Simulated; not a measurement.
Reaction (substitution at a C–O bond): `CCCOCF` + NH₃ → `NCF` + `CCCO`

Program: an electronic-structure code. Geometries: PBE0-D4/def2-TZVP. ΔE: electronic, gas phase. CCSD(T)/CBS is the MP2 limit (def2-TZVPP, def2-QZVPP) plus CCSD(T) − MP2 in def2-TZVPP, frozen cores. This one scheme is used for every species. DFT in def2-TZVPP. Each species was taken in one conformer, which may not be the lowest.

Is it downhill or uphill in electronic energy at CCSD(T)/CBS, and by how much? (Best estimate.)

Computed: Nearly level: ΔE = +0.3 kcal/mol.

What do these levels give: BHLYP-D4, BLYP, r2SCANh, BHLYP, CAM-B3LYP, MP2/def2-TZVPP? (Estimate.)

The program gave: BHLYP-D4 0.2, BLYP -0.8, r2SCANh 0.0, BHLYP -0.4, CAM-B3LYP -0.3, MP2/def2-TZVPP 0.3 kcal/mol.

Largest T1 diagnostic among the species: 0.011.

Leaving LDA and LC-ωPBE aside and taking each functional with its dispersion term where it has one, the values, not all of them listed here, spread over 1.6 kcal/mol, from PBE-D4 to B97M-V.

Wall times of runs on species here: PBE0-D4/def2-TZVP vibrational analysis (4 runs), 7.5 s to 4.2 min each. They ran on 2 to 4 threads of AMD EPYC 7R13 or Arm Neoverse V2 (where recorded). Some shared hosts; development build.
